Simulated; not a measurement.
Relaxation of AlCl3 (intended: SMILES [Cl][Al]([Cl])[Cl]; every atom displaced at random, sigma 0.10 A; pre-relaxed with PBE0/def2-TZVP). Method: frozen-core MP2/def2-TZVP, restricted.

Input:
```yaml
crystal:
  periodic: [false, false, false]
  atoms:
    - { symbol: Al, position_ang: [0.000049, -0.000044, -0.000009] }
    - { symbol: Cl, position_ang: [-1.782351, -1.042382, -0.14403] }
    - { symbol: Cl, position_ang: [0.170695, 1.880146, -0.848498] }
    - { symbol: Cl, position_ang: [1.611607, -0.837721, 0.992637] }
basis:
  gaussian: { orbitals: def2-TZVP }
correlation:
  method: mp2
scf:
  omitted_lower_state_checks: [cluster_reference, increment]
magnetization:
  spin_polarized: false
relax:
  f_tol: 0.004
  max_steps: 150
  escape_saddle: false
```

Output:

```
[...]
these checks for a lower state are left out or cut short: cluster_reference, increment
integrals: 0.15 GiB planned
982 factors; integrals over basis functions are off by at most 1.5e-4 eV
mean field: 0.63 GiB planned
mean field evaluation 1: about -44099.8955 eV, gradient 1.9e1 eV
mean field evaluation 2: about -44100.0849 eV, gradient 2.0e1 eV
mean field evaluation 4: about -44101.2802 eV, gradient 1.4e0 eV
mean field evaluation 8: about -44101.3066 eV, gradient 3.2e-5 eV
mean field -44101.30663346 eV, -1620.6931258405 hartree, gradient 4.4e-6 eV, S^2 0.000000; 0 other end points of the search recorded, 0 dependent functions left out
20 core orbitals not correlated
reference -44101.30663346 eV, -1620.6931258405 hartree; 12, 12 occupied and 116, 116 virtual orbitals, 982 factors
densities: 0.54 GiB planned
second order -16.76476464 eV of doubles, -0.00000000 eV of singles
the calculation of the forces begins
mean field evaluation 16: about -44101.3066 eV, gradient 4.4e-6 eV
relax step   1: F+E_penalty+E_count = -44118.07139810 eV  Δ(F+E_penalty+E_count) = +0.000e0 eV  max|allowed force component| = 7.102e-2 eV/Å  Δτ_max = 0.0000 Å  (53 SCF iters, accepted)
these checks for a lower state are left out or cut short: starts, cluster_reference, orbital_swaps, neighbouring_geometries, increment
integrals: 0.15 GiB planned
982 factors; integrals over basis functions are off by at most 1.5e-4 eV
mean field: 0.63 GiB planned
mean field -44101.30635554 eV, -1620.6931156270 hartree, gradient 1.3e-6 eV, S^2 0.000000; 0 other end points of the search recorded, 0 dependent functions left out
20 core orbitals not correlated
reference -44101.30635554 eV, -1620.6931156270 hartree; 12, 12 occupied and 116, 116 virtual orbitals, 982 factors
densities: 0.54 GiB planned
second order -16.76550108 eV of doubles, -0.00000000 eV of singles
the calculation of the forces begins
relax step   2: F+E_penalty+E_count = -44118.07185662 eV  Δ(F+E_penalty+E_count) = -4.585e-4 eV  max|allowed force component| = 2.591e-3 eV/Å  Δτ_max = 0.0041 Å  (54 SCF iters, accepted)
these checks for a lower state are left out or cut short: cluster_reference, increment
integrals: 0.15 GiB planned
982 factors; integrals over basis functions are off by at most 1.5e-4 eV
mean field: 0.63 GiB planned
mean field evaluation 32: about -44100.9770 eV, gradient 1.3e-2 eV
mean field -44101.30635554 eV, -1620.6931156270 hartree, gradient 1.3e-6 eV, S^2 0.000000; 1 other end points of the search recorded, 0 dependent functions left out
20 core orbitals not correlated
reference -44101.30635554 eV, -1620.6931156270 hartree; 12, 12 occupied and 116, 116 virtual orbitals, 982 factors
densities: 0.54 GiB planned
second order -16.76550108 eV of doubles, -0.00000000 eV of singles
the calculation of the forces begins
Total energy: -44118.07185662 eV, -1621.3092364275 hartree
Atom 0 at     0.000001    -0.000005     0.000020 Å, force    -0.000072     0.000045    -0.000015 eV/Å
Atom 1 at    -1.785843    -1.044496    -0.144300 Å, force     0.002453     0.001435     0.000187 eV/Å
Atom 2 at     0.171095     1.883857    -0.850172 Å, force    -0.000238    -0.002591     0.001158 eV/Å
Atom 3 at     1.614747    -0.839358     0.994551 Å, force    -0.002143     0.001112    -0.001330 eV/Å
Dipole moment:     0.000005    -0.000004    -0.000005 e Å
Checks for a lower state left out: cluster_reference, increment
```

Vibrations at the relaxed geometry, end of the output:

```
20 core orbitals not correlated
reference -44101.30627828 eV, -1620.6931127877 hartree; 12, 12 occupied and 116, 116 virtual orbitals, 982 factors
densities: 0.54 GiB planned
second order -16.76556456 eV of doubles, -0.00000000 eV of singles
the calculation of the forces begins
Total energy: -44118.07185660 eV, -1621.3092364269 hartree
Atom 0 at     0.000001    -0.000005     0.000020 Å, force    -0.000017     0.000007     0.000023 eV/Å
Atom 1 at    -1.785843    -1.044496    -0.144300 Å, force     0.002443     0.001423     0.000189 eV/Å
Atom 2 at     0.171095     1.883857    -0.850172 Å, force    -0.000237    -0.002556     0.001141 eV/Å
Atom 3 at     1.614747    -0.839358     0.994551 Å, force    -0.002189     0.001126    -0.001353 eV/Å
Dipole moment:     0.000000    -0.000004    -0.000006 e Å
Vibrations: 145.94 145.95 207.52 389.08 632.05 632.05 cm⁻¹, zero-point energy 0.133443 eV
Checks for a lower state left out: cluster_reference, increment
```

Outcome: the intended bonds are there; minimum. Bonds are judged by distance (1.2 times the sum of covalent radii, 1.32 for bridging hydrogen, 1.5 where pieces are held stiffly; atoms across a flat four-ring of two O, N, S or halogen bridges, and doubly bridged s-block atoms, are not joined).
